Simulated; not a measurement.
K3Sb (P6₃/mmc, No. 194) was calculated with PBEsol (plane waves, PAW).

Settings: plane-wave cutoff 500 eV, 12×12×4 k mesh (along the axes of the cell as run), Fermi–Dirac smearing 0.05 eV, scalar-relativistic PAW data made under PBE.

Cell (relaxed at this level):

```xyz
8
Lattice="6.0162 0.0000 0.0000 -3.0081 5.2102 0.0000 0.0000 0.0000 10.6767" Properties=species:S:1:pos:R:3 pbc="T T T"
Sb     0.0000     3.4734     2.6692
Sb     3.0081     1.7367     8.0076
K      0.0000     0.0000     2.6692
K      0.0000     0.0000     8.0076
K      0.0000     3.4734     6.2109
K      3.0081     1.7367     0.8726
K      0.0000     3.4734     9.8042
K      3.0081     1.7367     4.4658
```

### Question
Estimate the band gap that the calculation returns.

### Answer

- band gap = 0.43 eV (on the SCF k mesh)

Spin–orbit coupling is not included; with these elements it can move the gap by several tenths of an eV or more.

Static lattice: no zero-point or thermal effects.
